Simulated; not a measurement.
Input (B3LYP-D3(BJ)/def2-TZVP):

Input:
```yaml
crystal:
  periodic: [false, false, false]
  atoms:
    - {symbol: F, position_ang: [0.68402374, -0.01509640, 0.03420999]}
    - {symbol: F, position_ang: [-0.70113862, 0.01159068, -0.01298150]}
basis:
  gaussian:
    orbitals: def2-TZVP
hamiltonian:
  xc: b3lyp
  dispersion: d3bj
total_charge: -1
magnetization: {spin_polarized: true, initial_magnetization: 1}
relax: {f_tol: 0.002, max_steps: 150}
```

Output:

```
WARN dft: RAYON_NUM_THREADS=1 ignored (pool sized by the plan → 1); use --threads N
Functional definition: B3LYP
integrals: 0.01 GiB planned
312 factors; their error is unknown
mean field: 0.13 GiB planned
mean field evaluation 1: about -5427.8066 eV, gradient 3.4e1 eV
mean field evaluation 2: about -5426.3747 eV, gradient 4.4e1 eV
mean field evaluation 4: about -5431.1364 eV, gradient 4.5e-1 eV
mean field evaluation 8: about -5431.1638 eV, gradient 1.1e-3 eV
mean field -5431.16375713 eV, -199.5915866996 hartree, gradient 2.7e-5 eV, S^2 0.752276; 0 other end points of the search recorded, 0 dependent functions left out
the calculation of the forces begins
reference -5431.16384187 eV, -199.5915898137 hartree; 10, 9 occupied and 52, 53 virtual orbitals, 312 factors
relax step   1: F+E_penalty+E_count = -5431.17126395 eV  Δ(F+E_penalty+E_count) = +0.000e0 eV  max|allowed force component| = 1.981e1 eV/Å  Δτ_max = 0.0000 Å  (25 SCF iters, accepted)
these checks for a lower state are left out or cut short: starts, cluster_reference, orbital_swaps, neighbouring_geometries, increment
integrals: 0.01 GiB planned
312 factors; their error is unknown
mean field: 0.13 GiB planned
mean field evaluation 16: about -5434.2257 eV, gradient 5.6e-1 eV
mean field -5434.25706106 eV, -199.7052635221 hartree, gradient 1.4e-5 eV, S^2 0.753589; 0 other end points of the search recorded, 0 dependent functions left out
the calculation of the forces begins
reference -5434.25714168 eV, -199.7052664851 hartree; 10, 9 occupied and 52, 53 virtual orbitals, 312 factors
relax step   2: F+E_penalty+E_count = -5434.26553913 eV  Δ(F+E_penalty+E_count) = -3.094e0 eV  max|allowed force component| = 3.790e0 eV/Å  Δτ_max = 0.1542 Å  (32 SCF iters, accepted)
these checks for a lower state are left out or cut short: starts, cluster_reference, orbital_swaps, neighbouring_geometries, increment
integrals: 0.01 GiB planned
312 factors; their error is unknown
mean field: 0.13 GiB planned
mean field -5434.58443381 eV, -199.7172942490 hartree, gradient 3.1e-6 eV, S^2 0.754116; 0 other end points of the search recorded, 0 dependent functions left out
the calculation of the forces begins
reference -5434.58451478 eV, -199.7172972245 hartree; 10, 9 occupied and 52, 53 virtual orbitals, 312 factors
relax step   3: F+E_penalty+E_count = -5434.59400097 eV  Δ(F+E_penalty+E_count) = -3.285e-1 eV  max|allowed force component| = 1.490e0 eV/Å  Δτ_max = 0.0651 Å  (29 SCF iters, accepted)
these checks for a lower state are left out or cut short: starts, cluster_reference, orbital_swaps, neighbouring_geometries, increment
integrals: 0.01 GiB planned
312 factors; their error is unknown
mean field: 0.13 GiB planned
mean field evaluation 32: about -5434.6399 eV, gradient 3.0e0 eV
mean field -5434.70149839 eV, -199.7215962929 hartree, gradient 4.5e-6 eV, S^2 0.754838; 0 other end points of the search recorded, 0 dependent functions left out
the calculation of the forces begins
reference -5434.70158094 eV, -199.7215993266 hartree; 10, 9 occupied and 52, 53 virtual orbitals, 312 factors
relax step   4: F+E_penalty+E_count = -5434.71114300 eV  Δ(F+E_penalty+E_count) = -1.171e-1 eV  max|allowed force component| = 3.469e-2 eV/Å  Δτ_max = 0.0991 Å  (31 SCF iters, accepted)
these checks for a lower state are left out or cut short: starts, cluster_reference, orbital_swaps, neighbouring_geometries, increment
integrals: 0.01 GiB planned
312 factors; their error is unknown
mean field: 0.13 GiB planned
mean field -5434.70163252 eV, -199.7216012219 hartree, gradient 8.6e-6 eV, S^2 0.754814; 0 other end points of the search recorded, 0 dependent functions left out
the calculation of the forces begins
reference -5434.70171498 eV, -199.7216042525 hartree; 10, 9 occupied and 52, 53 virtual orbitals, 312 factors
relax step   5: F+E_penalty+E_count = -5434.71128381 eV  Δ(F+E_penalty+E_count) = -1.408e-4 eV  max|allowed force component| = 5.105e-3 eV/Å  Δτ_max = 0.0035 Å  (25 SCF iters, accepted)
these checks for a lower state are left out or cut short: starts, cluster_reference, orbital_swaps, neighbouring_geometries, increment
integrals: 0.01 GiB planned
312 factors; their error is unknown
mean field: 0.13 GiB planned
mean field -5434.70163411 eV, -199.7216012805 hartree, gradient 2.0e-5 eV, S^2 0.754809; 0 other end points of the search recorded, 0 dependent functions left out
the calculation of the forces begins
reference -5434.70171656 eV, -199.7216043105 hartree; 10, 9 occupied and 52, 53 virtual orbitals, 312 factors
relax step   6: F+E_penalty+E_count = -5434.71128672 eV  Δ(F+E_penalty+E_count) = -2.903e-6 eV  max|allowed force component| = 1.025e-3 eV/Å  Δτ_max = 0.0007 Å  (22 SCF iters, accepted)
integrals: 0.01 GiB planned
312 factors; their error is unknown
mean field: 0.13 GiB planned
mean field evaluation 64: about -5434.7016 eV, gradient 2.9e-4 eV
mean field -5434.70163411 eV, -199.7216012805 hartree, gradient 2.0e-5 eV, S^2 0.754809; 2 other end points of the search recorded, 0 dependent functions left out
the calculation of the forces begins
reference -5434.70171656 eV, -199.7216043105 hartree; 10, 9 occupied and 52, 53 virtual orbitals, 312 factors
Total energy: -5434.71136917 eV, -199.7219590372 hartree
Atom 0 at     0.997943    -0.021144     0.044905 Å, force     0.001025    -0.000020     0.000035 eV/Å
Atom 1 at    -1.015058     0.017639    -0.023676 Å, force    -0.001025     0.000020    -0.000035 eV/Å
Dipole moment:    -0.000000     0.000000     0.000000 e Å
```
